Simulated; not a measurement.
A run for the program: R-PBE0/def2-TZVPPD on CH3NO (SMILES NC=O) with ghost functions. Files ending in .json are basis or fitting sets from the Basis Set Exchange.

Input:
```yaml
crystal:
  periodic: [false, false, false]
  atoms:
    - {symbol: N, position_ang: [-1.09438581, -0.41701169, 0.19488816]}
    - {symbol: C, position_ang: [0.17476864, -0.31409176, -0.25772230]}
    - {symbol: O, position_ang: [1.15684880, -0.19003412, 0.44470138]}
    - {symbol: H, position_ang: [-1.26773666, -0.38533571, 1.19083245]}
    - {symbol: H, position_ang: [-1.86450114, -0.51025516, -0.44307836]}
    - {symbol: H, position_ang: [0.24062549, -0.35618308, -1.36008606]}
basis:
  gaussian:
    orbitals: def2-TZVPPD.json
    ghost_atoms:
      - {symbol: Se, position_ang: [0.12698474, 0.00136965, 3.54317886]}
      - {symbol: H, position_ang: [-0.29815779, -0.70615940, 4.76405630]}
      - {symbol: H, position_ang: [0.91168855, -1.14628160, 3.07675033]}
hamiltonian:
  xc: {name: PBE0}
scf: {lower_state_search: off}
```

Output:

```
WARN dft: RAYON_NUM_THREADS=1 ignored (pool sized by the plan → 1); use --threads N
Functional definition: PBE0
these checks for a lower state are left out or cut short: stability, starts, cluster_reference, orbital_swaps, neighbouring_geometries, increment
integrals: 0.19 GiB planned
1233 factors; their error is unknown
mean field: 1.48 GiB planned
mean field evaluation 1: about -4614.0157 eV, gradient 5.8e1 eV
mean field evaluation 2: about -4605.3339 eV, gradient 8.8e1 eV
mean field evaluation 4: about -4619.8949 eV, gradient 5.3e0 eV
mean field evaluation 8: about -4619.9612 eV, gradient 3.5e-1 eV
mean field evaluation 16: about -4619.9614 eV, gradient 3.9e-6 eV
mean field -4619.96137698 eV, -169.7804490816 hartree, gradient 4.0e-6 eV, S^2 0.000000; 0 other end points of the search recorded, 0 dependent functions left out
reference -4619.96141196 eV, -169.7804503674 hartree; 12, 12 occupied and 244, 244 virtual orbitals, 1233 factors
Total energy: -4619.96141196 eV, -169.7804503674 hartree
Checks for a lower state left out: stability, starts, cluster_reference, orbital_swaps, neighbouring_geometries, increment
```

Self-consistency was reached.

Cost: around 4 core-seconds (rough).
